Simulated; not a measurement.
The structure below was handed to an optimiser as a first guess. Hydrogen peroxide (intended: bonds O1–O2, O1–H3, O2–H4), all coordinates scaled by 0.88.

```xyz
4

O     -0.5592     0.0048     0.2798
O      0.5590     0.0112    -0.2800
H     -1.0902    -0.0229    -0.3837
H      1.0904     0.0070     0.3839
```
Charge 0, spin multiplicity 3 (a triplet; the ground state of hydrogen peroxide is a singlet).

Method: frozen-core CCSD(T)/def2-TZVP, unrestricted.

Convergence was not reached. Cause: geometry relaxation stalled after 62 steps at max|allowed force component| = 2.26e1 eV/Å: a line search along the steepest descent rejected every trial down to a displacement of 9.8e-6 Å, where the energy changed by +2.90e0 eV against the -4.16e-4 eV the forces predict. The energy disagrees with the forces at that scale, which further steps cannot mend.

It made 62 energy evaluations.
